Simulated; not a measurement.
# Four-centre ligand exchange

Start structure (AlNH6, closed shell), relaxed at PBE0-D4/def2-TZVP:

| atom | x (Å) | y (Å) | z (Å) |
| --- | --- | --- | --- |
| Al1 | -0.7732 | 0.0369 | -0.7391 |
| H2 | -0.0908 | 1.0512 | -1.7762 |
| H3 | -0.8184 | -1.5140 | -1.1427 |
| H4 | -1.9695 | 0.6006 | 0.1672 |
| H5 | 0.8940 | 0.8868 | 1.0711 |
| N6 | 0.7156 | -0.0343 | 0.6840 |
| H7 | 1.5837 | -0.3783 | 0.2863 |
| H8 | 0.4585 | -0.6492 | 1.4493 |

The step: AlH₃ + NH₃ → AlNH₄ ([NH2][AlH2]) + H₂; bonds formed: H2–H5; dative contacts that become bonds: Al1–N6; bonds broken: Al1–H2, H5–N6. Basis: def2-TZVPP and def2-QZVPP; cores frozen in the correlated methods. Extrapolation: Hartree–Fock as exp(−7.88 √X), correlation as X^−2.97. Energies below are by CCSD(T) at an estimated basis limit (MP2 extrapolated from triple and quadruple zeta, plus CCSD(T) − MP2 in triple zeta).

Q: What are the electronic barrier and the energy of the step, from the start structure to the end structure? (An estimate is asked for; the value comes from the calculation.)

A: By the calculation: Barrier 133.7 kJ/mol; step energy 38.0 kJ/mol (uphill); reverse barrier, their difference, 95.8 kJ/mol. Barrier and step energy count from the start structure, the reverse barrier from the end structure.

The saddle point: One imaginary mode of 1267i cm⁻¹.
| pair | start (Å) | saddle (Å) | end (Å) |
| --- | --- | --- | --- |
| Al1–N6 | 2.06 | 1.90 | 1.77 |
| H2–H5 | 3.02 | 1.00 | 0.75 |
| Al1–H2 | 1.60 | 1.81 | 2.69 |
| H5–N6 | 1.01 | 1.41 | 3.10 |

Zero-point energy (harmonic, PBE0-D4): ZPE is 154.6 kJ/mol at the start and 140.3 kJ/mol at the saddle, so the barrier goes from 133.7 to 119.4 kJ/mol.

First-order rate constant out of the start structure at 498 K by transition-state theory, with harmonic vibrational free energies alone and no tunnelling: ΔA‡ = 123.8 kJ/mol, so k = (kB T/h) exp(−ΔA‡/kB T) ≈ 10^0 s⁻¹ (an order of magnitude at best: rotation, the number of equivalent paths and anharmonicity are left out).

The T1 diagnostic stays at or below 0.011.

The step is the kind of exchange with an N–H group that builds nitride films in atomic layer and chemical vapour deposition.

Labels in which every atom is bracketed show which atoms are joined, not bond orders.

For scale, one of the runs: CCSD(T)/def2-TZVPP, 157 basis functions, launched by `dft run in.yaml --threads 2 --pin off --events-out ev --progress --plain --max-ram 4352MiB`. Hardware: 2 CPU threads of an Intel Xeon 6975P-C, shared host. Wall time 5.5 s; peak host memory 1.2 GiB.
